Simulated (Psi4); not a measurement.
**UMN15/cc-pVDZ-F12 (sweep point 1) run of CH3O2 (SMILES [O]CO)**

What is the energy change on altering one bond length of CH3O2 at UMN15/cc-pVDZ-F12 (sweep point 1)? 

The results are computed with Psi4 1.11.

## Step 1: The system as given

The species is CH3O2 (6 atoms), meant as a doublet with charge 0. As SMILES, `[O]CO`. The coordinates come from a GFN2-xTB relaxation. This is one conformer, not always the lowest.

Bond lengths: O1–C2 1.272 Å, C2–O3 1.402 Å, C2–H4 1.135 Å, C2–H5 1.135 Å, O3–H6 0.963 Å. Angles: O1–C2–O3 116.7°, O1–C2–H4 111.1°, O1–C2–H5 111.1°, O3–C2–H4 108.3°, O3–C2–H5 108.3°, C2–O3–H6 111.7°, H4–C2–H5 99.9°.

## Step 2: The energy at UMN15/cc-pVDZ-F12 (sweep point 1)

ch3o2.dat

```
memory 1.6 GB

molecule {
  0 2
  O     -0.193990    -1.510370     0.420690
  C      0.064160    -0.349870    -0.032000
  O     -0.574870     0.729090     0.596020
  H     -0.146480    -0.288940    -1.145900
  H      1.181630    -0.149820    -0.032830
  H     -0.330460     1.569910     0.194010
  symmetry c1
}

set {
  basis cc-pVDZ-F12
  reference uks
  puream true
  scf_type pk
  dft_radial_points 99
  dft_spherical_points 590
  maxiter 150
}

E, wfn = energy('mn15', return_wfn=True)
```

Launch:

```bash
psi4 -n 1 ch3o2.dat ch3o2.out
```

ch3o2.out (excerpt; [...] marks lines left out):

```text
[...]
  Running in c1 symmetry.
[...]
  Nuclear repulsion =   75.039384000907205
[...]
  Multiplicity = 2
[...]
  Nalpha       = 13
  Nbeta        = 12
[...]
    Number of basis functions: 117
[...]
   @UKS iter   1:  -189.92272530944246   -2.84241e-01   6.26456e-03 DIIS/ADIIS
[...]
   @UKS iter  10:  -190.14360168856527   -2.75226e-07   8.70409e-07 DIIS
[...]
   @S^2 Observed:                7.554574143E-01
[...]
    Orbital Energies [Eh]
    ---------------------
    Alpha Occupied:
       1A    -18.874658     2A    -18.844551     3A    -10.178742
       4A     -1.141179     5A     -1.064353     6A     -0.707623
       7A     -0.613949     8A     -0.572998     9A     -0.526082
      10A     -0.437050    11A     -0.407358    12A     -0.373848
      13A     -0.328898
    Alpha Virtual:
      14A      0.030874    15A      0.063100    16A      0.068916
      17A      0.081114    18A      0.149851    19A      0.162338
      20A      0.167862    21A      0.173544    22A      0.184661
      23A      0.211594    24A      0.215208    25A      0.232991
[...]
  @UKS Final Energy:  -190.14360168856527
   => Energetics <=
    Nuclear Repulsion Energy =             75.0393840009072051
    One-Electron Energy =                -408.7105276662044275
    Two-Electron Energy =                 157.0264087907459327
    DFT Exchange-Correlation Energy =     -13.4988668140139776
    Empirical Dispersion Energy =           0.0000000000000000
    VV10 Nonlocal Energy =                  0.0000000000000000
    Total Energy =                       -190.1436016885652691
[...]
 Multipole Moments:
 ------------------------------------------------------------------------------------
     Multipole            Electronic (a.u.)      Nuclear  (a.u.)        Total (a.u.)
 ------------------------------------------------------------------------------------
 L = 1.  Multiply by 2.5417464519 to convert [e a0] to [Debye]
 Dipole X            :         -0.6807385            1.3062753            0.6255368
 Dipole Y            :         -1.1219705            1.9903650            0.8683945
 Dipole Z            :          0.9534340           -1.8117919           -0.8583579
 Magnitude           :                                                    1.3719270
[...]
```

It took 40 s on 1 thread of AMD EPYC 9R45 (Zen 5), shared host; peak memory 0.73 GiB.

## Step 3: The distorted shape

job.in

```
memory 1600 MB

molecule molecule1 {
  0 2
  O     -0.088673    -1.540834     0.977624
  C      0.169477    -0.380334     0.524934
  O     -0.469553     0.698626     1.152954
  H     -0.146480    -0.288940    -1.145900
  H      1.286947    -0.180284     0.524104
  H     -0.225143     1.539446     0.750944
  units angstrom
  symmetry c1
}

set basis cc-pVDZ-F12
set reference uks
set puream true
set scf_type pk
set dft_radial_points 99
set dft_spherical_points 590
set maxiter 150

E, wfn = energy('mn15', return_wfn=True)
```

Launch:

```bash
psi4 -i job.in -o job.out -n 1
```

job.out (excerpt; [...] marks lines left out):

```text
[...]
  Running in c1 symmetry.
[...]
  Nuclear repulsion =   73.225446249072036
[...]
  Multiplicity = 2
[...]
  Nalpha       = 13
  Nbeta        = 12
[...]
    Number of basis functions: 117
[...]
   @UKS iter   1:  -189.77406232734299   -3.09146e-01   7.24953e-03 DIIS/ADIIS
[...]
   @UKS iter  13:  -190.09307519407164   -1.17759e-07   7.45863e-07 DIIS
[...]
   @S^2 Observed:                7.882502628E-01
[...]
    Orbital Energies [Eh]
    ---------------------
    Alpha Occupied:
       1A    -18.870909     2A    -18.856367     3A    -10.215523
       4A     -1.137236     5A     -1.064715     6A     -0.689671
       7A     -0.611823     8A     -0.532794     9A     -0.513606
      10A     -0.442175    11A     -0.397938    12A     -0.361372
      13A     -0.334249
    Alpha Virtual:
      14A     -0.011601    15A      0.038093    16A      0.062358
      17A      0.078711    18A      0.098216    19A      0.149091
      20A      0.156361    21A      0.169199    22A      0.180187
      23A      0.211289    24A      0.212204    25A      0.226770
[...]
  @UKS Final Energy:  -190.09307519407164
   => Energetics <=
    Nuclear Repulsion Energy =             73.2254462490720357
    One-Electron Energy =                -405.0584682031405919
    Two-Electron Energy =                 155.1711703988176509
    DFT Exchange-Correlation Energy =     -13.4312236388207484
    Empirical Dispersion Energy =           0.0000000000000000
    VV10 Nonlocal Energy =                  0.0000000000000000
    Total Energy =                       -190.0930751940716448
[...]
 Multipole Moments:
 ------------------------------------------------------------------------------------
     Multipole            Electronic (a.u.)      Nuclear  (a.u.)        Total (a.u.)
 ------------------------------------------------------------------------------------
 L = 1.  Multiply by 2.5417464519 to convert [e a0] to [Debye]
 Dipole X            :         -0.5963310            1.2139151            0.6175841
 Dipole Y            :         -0.8882956            2.0170811            1.1287855
 Dipole Z            :          1.5236254           -2.3002084           -0.7765830
 Magnitude           :                                                    1.5028799
[...]
```

It took 50 s on 1 thread of AMD EPYC 9R45 (Zen 5), shared host; peak memory 0.71 GiB.

## Step 4: Outcome

At UMN15/cc-pVDZ-F12 (sweep point 1):

| quantity | value |
| --- | --- |
| first shape: total energy | -190.14360 Eh |
| first shape: dipole moment | 3.49 D |
| first shape: HOMO energy (highest over α and β) | -8.95 eV |
| first shape: LUMO energy (lowest over α and β) | -3.42 eV |
| first shape: ⟨S²⟩ | 0.755 |
| distorted shape: total energy | -190.09308 Eh |
| distorted shape: dipole moment | 3.82 D |
| distorted shape: HOMO energy (highest over α and β) | -9.10 eV |
| distorted shape: LUMO energy (lowest over α and β) | -3.72 eV |
| distorted shape: ⟨S²⟩ | 0.788 |
| energy change with the C2–H4 bond stretched from 1.135 to 1.703 Å | 1.375 eV |

**Reading.** With the C2–H4 bond stretched from 1.135 to 1.703 Å the energy rises by 1.37 eV (133 kJ/mol). The first shape isn't relaxed at this level, so the change isn't measured from a minimum.
